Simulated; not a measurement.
Job for the program: R-CAM-B3LYP/def2-TZVPPD on C3H8 (SMILES CCC). Files ending in .json are basis or fitting sets from the Basis Set Exchange.

Input:
```yaml
crystal:
  periodic: [false, false, false]
  atoms:
    - {symbol: C, position_ang: [0.79639967, -1.09197607, 3.54550977]}
    - {symbol: C, position_ang: [0.05650635, -0.04531563, 4.37438224]}
    - {symbol: C, position_ang: [-0.75611549, 0.92224018, 3.51784703]}
    - {symbol: H, position_ang: [1.36912886, -1.76995255, 4.18019202]}
    - {symbol: H, position_ang: [0.10047802, -1.69631644, 2.95844864]}
    - {symbol: H, position_ang: [1.49411269, -0.62314680, 2.84724756]}
    - {symbol: H, position_ang: [0.77370314, 0.52168795, 4.97419011]}
    - {symbol: H, position_ang: [-0.60999030, -0.54335639, 5.08387084]}
    - {symbol: H, position_ang: [-1.28090765, 1.66510012, 4.12037980]}
    - {symbol: H, position_ang: [-0.10625339, 1.47684418, 2.83157817]}
    - {symbol: H, position_ang: [-1.52046633, 0.38753203, 2.94277126]}
basis:
  gaussian:
    orbitals: def2-TZVPPD.json
hamiltonian:
  xc: {name: CAM-B3LYP}
scf: {lower_state_search: off}
```

Question: Give the final energy of this run.

Answer: -119.1106 hartree.
